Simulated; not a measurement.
Subject: the cohesive energy of Re (hcp, P6₃/mmc) (energy to part it into free atoms). Reaction: Re (hcp) → Re (atom). The value is per atom of the solid.

Re (hcp, P6₃/mmc), 2 atoms in the cell; spin state with PBE: run without spin, k-point mesh 24×24×14 on the run's own vectors.
```cif
data_Re2
_chemical_formula_sum 'Re2'
_space_group_name_H-M_alt 'P 1'
_space_group_IT_number 1
_cell_length_a 2.77644
_cell_length_b 2.77644
_cell_length_c 4.48079
_cell_angle_alpha 90.000
_cell_angle_beta 90.000
_cell_angle_gamma 120.000
loop_
_space_group_symop_operation_xyz
  'x, y, z'
loop_
_atom_site_label
_atom_site_type_symbol
_atom_site_fract_x
_atom_site_fract_y
_atom_site_fract_z
_atom_site_occupancy
Re1 Re 0.33333 0.66667 0.25000 1
Re2 Re 0.66667 0.33333 0.75000 1
```

An isolated Re atom (sextet) in a box of 11 × 11 × 12 Å.

Computed with an electronic-structure code (plane waves, PAW), the program's default PAW set, cutoff 420 eV. The structures are at rest with PBE. Neutral cells; Fermi-Dirac smearing of at most 0.10 eV in the solids, energies taken to zero width. A dispersion term (D3(BJ), or D4 for r2SCAN) was computed beside these levels and is taken off wherever the name lacks it. No zero-point or thermal terms. Spin-orbit coupling is left out.

Q: Give the value at the level PBE.

A: 7.84 eV/atom, for Re (hcp) → Re (atom).

The program is an electronic-structure code.
